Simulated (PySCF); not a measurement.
## Spin-Hamiltonian simulation

Molecule: 1-pentyne, C5H8.

Cartesian coordinates in Å; atom numbers follow the order of the lines, from 1:
```xyz
13

C     2.9771    0.0422   -0.3504
C     1.8114   -0.2177   -0.4207
C     0.3950   -0.5123   -0.4886
C    -0.4186    0.4235    0.4121
C    -1.9067    0.1063    0.3362
H     4.0017    0.2595   -0.2974
H     0.0606   -0.4082   -1.5255
H     0.2341   -1.5507   -0.1827
H    -0.0716    0.3212    1.4429
H    -0.2452    1.4574    0.1050
H    -2.0970   -0.9173    0.6533
H    -2.4733    0.7744    0.9806
H    -2.2720    0.2222   -0.6825
```

Rapidly exchanging positions averaged, no relativistic terms, isolated molecule, single conformer. Coordinates at the GFN2-xTB level; B3LYP/pcJ-1 coupling constants (without the spin–dipole term); NMR shieldings at PBE0/pcSseg-1/GIAO; PySCF 2.14.0 with density-fitted response routines.

Referencing at the same level of theory: 1H (σ = 31.72 ppm) against TMS.

The 8-spin Hamiltonian (Zeeman plus full scalar coupling among like nuclei) was diagonalised exactly; lines are Lorentzian, 0.4 Hz wide, and the maxima above 3 % are listed with the tallest set to 100.

Peak list at 800 MHz for the spins H6/H7/H8/H9/H10/H11/H12/H13:
Hz from δ = 0 (height): 1721.6 (14), 1717.9 (14), 1714.0 (29), 1710.2 (29), 1706.4 (15), 1702.7 (15), 1347.3 (7), 1339.6 (25), 1331.9 (48), 1324.2 (48), 1316.5 (25), 1308.7 (7), 1075.7 (27), 1072.0 (53), 1068.3 (26), 807.8 (50), 800.0 (100), 792.2 (47)

Extract the chemical shifts and coupling constants behind this pattern (give the signs of the calculation).

## Answers


Shifts (ppm): H6 1.34, H7/H8 2.14, H9/H10 1.66, H11/H12/H13 1.00.
Couplings (Hz): H6–H7, H6–H8: -3.7; H7–H8: -16.6; H7–H9, H7–H10, H8–H9, H8–H10: 7.6; H7–H11, H7–H12, H7–H13, H8–H11, H8–H12, H8–H13: -0.3; H9–H10: -13.4; H9–H11, H9–H12, H9–H13, H10–H11, H10–H12, H10–H13: 7.8; H11–H12, H11–H13, H12–H13: -13.4.
These are the parameters used. A line list fixes at most the relative signs, and those only where coupling is strong; other parameter sets or atom labellings may fit too, and couplings well below the line width leave little trace. Couplings within a CH3 group never show.

Unscaled 3J(H,H) at this level run about 10 % above measured values. Across freely rotating sp3–sp3 bonds, 3J(H,H) is taken as (2 J gauche + J anti)/3 from the one conformer, which assumes equal rotamer populations.

Wall times with 13 atoms in the input: PBE0/pcSseg-1 NMR shielding, 12 s; B3LYP/pcJ-1 indirect spin-spin coupling, 49 s. They ran on one thread (processor not recorded). This isn't a like-for-like benchmark.
